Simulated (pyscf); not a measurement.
Cl–InH₂ (SMILES [Cl][InH2]) -> Cl–In (SMILES [Cl][In]) [singlet] + H₂ (SMILES [H][H]), a 1,1-elimination (singlet surface; H–In, H–In broken, H–H formed). Optimised with ωB97X-D3(BJ)/def2-SVP in PySCF. Energies in kcal/mol from the reactant's lowest minimum found.

Small-basis levels: PySCF, no dispersion term, spherical d functions. 

Question: In single points MP2/6-31G*+LANL2DZ puts the saddle at 77.9 kcal/mol and the reaction energy at -19.2 kcal/mol. Should these be trusted to within a few kcal/mol? Compare with ωB97M-D3(BJ)/def2-TZVP.

Answer: ωB97M-D3(BJ)/def2-TZVP gives ΔE‡ = 68.9 kcal/mol and ΔE = -14.2 kcal/mol. MP2/6-31G*+LANL2DZ lies 9.0 kcal/mol over it in the barrier and 5.0 kcal/mol under it in the reaction energy, so on this step it does not hold to within 3.0 kcal/mol. ωB97M-D3(BJ)/def2-TZVP has limits of its own. The same reactants have a lower exit, to InH [singlet] + HCl (barrier +47.7 kcal/mol at ωB97M-D3(BJ)/def2-TZVP, against +68.9 kcal/mol here). This is the saddle that the search found; another between the same sides may lie lower. A restricted solution here is unstable towards spin polarisation, so biradical character is likely and single-reference numbers are less safe. In the def2 sets elements past Kr carry core potentials, without spin-orbit coupling.
